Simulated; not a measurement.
Input file:

```yaml
crystal:
  periodic: [false, false, false]
  atoms:
    - {symbol: Al, position_ang: [0.000000, -0.540753, 0.000000]}
    - {symbol: O, position_ang: [0.000000, 0.455965, -1.445843]}
    - {symbol: O, position_ang: [0.000000, 0.455965, 1.445843]}
basis:
  gaussian: {orbitals: STO-3G}
magnetization: {spin_polarized: true, initial_magnetization: 3}
correlation: {method: ccsdt_q, electrons: outside_noble_gas}
accuracy: high
scf: {omitted_lower_state_checks: [cluster_reference]}
output: {forces: true}
```

```sh
$ dft run in.yaml --threads 1 --pin off --events-out ev --progress --plain --max-ram 2393MiB
```

Log:

```
these checks for a lower state are left out or cut short: cluster_reference
336 factors; integrals over basis functions are off by at most 8.7e-9 eV
mean field evaluation 1: about -10513.8527 eV, gradient 1.4e1 eV
mean field evaluation 2: about -10513.8940 eV, gradient 1.4e1 eV
mean field evaluation 4: about -10516.6379 eV, gradient 2.3e0 eV
mean field evaluation 8: about -10516.8207 eV, gradient 4.8e-1 eV
mean field evaluation 16: about -10521.2758 eV, gradient 8.6e-1 eV
mean field evaluation 32: about -10513.8527 eV, gradient 1.4e1 eV
mean field evaluation 64: about -10521.3642 eV, gradient 6.5e-1 eV
mean field evaluation 96: about -10521.0798 eV, gradient 1.4e-1 eV
mean field evaluation 128: about -10516.8013 eV, gradient 1.8e-5 eV
mean field -10521.43469336 eV, -386.6555932964 hartree, gradient 1.8e-8 eV, S^2 3.775843; 11 other end points of the search recorded, 0 dependent functions left out
7 core orbitals not correlated: weight in the atoms' cores, before any rotation towards them, 1.000 or more for the frozen orbitals, at most 0.000 for the correlated occupied ones
reference -10521.43469336 eV, -386.6555932964 hartree; 9, 6 occupied and 3, 6 virtual orbitals, 336 factors
second order -1.15054324 eV of doubles, -0.00000000 eV of singles
cycle   1  -1.32917216 eV  change   -1.8e-1 eV  update   8.6e-2
...
cycle  42  -1.74419806 eV  change    1.3e-9 eV  update   3.4e-9
cycle  43  -1.74419806 eV  change    1.4e-9 eV  update   3.0e-9
cycle  44  -1.74419806 eV  change   7.7e-10 eV  update   2.7e-9
cycle  45  -1.74419806 eV  change  -2.7e-10 eV  update   2.5e-9
cycle  46  -1.74419806 eV  change    1.2e-9 eV  update   2.2e-9
cycle  47  -1.74419806 eV  change   4.3e-10 eV  update   2.0e-9
cycle  48  -1.74419806 eV  change  -2.3e-10 eV  update   1.6e-9
cycle  49  -1.74419806 eV  change  -6.9e-11 eV  update   1.2e-9
cycle  50  -1.74419806 eV  change   -1.7e-9 eV  update  9.5e-10
cycle  51  -1.74419806 eV  change   -1.2e-9 eV  update  5.9e-10
perturbative correction -0.00744920 eV, -0.0002737530 hartree
the calculation of the forces begins
Total energy: -10523.18634062 eV, -386.7199651459 hartree
Atom 0 at     0.000000    -0.540753     0.000000 Å, force    -0.000000    -0.922382     0.000000 eV/Å
Atom 1 at     0.000000     0.455965    -1.445843 Å, force    -0.000000     0.461191    -0.178392 eV/Å
Atom 2 at     0.000000     0.455965     1.445843 Å, force     0.000000     0.461191     0.178392 eV/Å
Dipole moment:    -0.000000    -0.458370     0.000000 e Å
Checks for a lower state left out: cluster_reference
```

Forces (eV/Å):
```
Al   0.000 -0.922  0.000
O    0.000  0.461 -0.178
O    0.000  0.461  0.178
```

Ran on 1 thread of Arm Neoverse V1, shared host: 12 s wall, 0.27 GiB peak host memory.
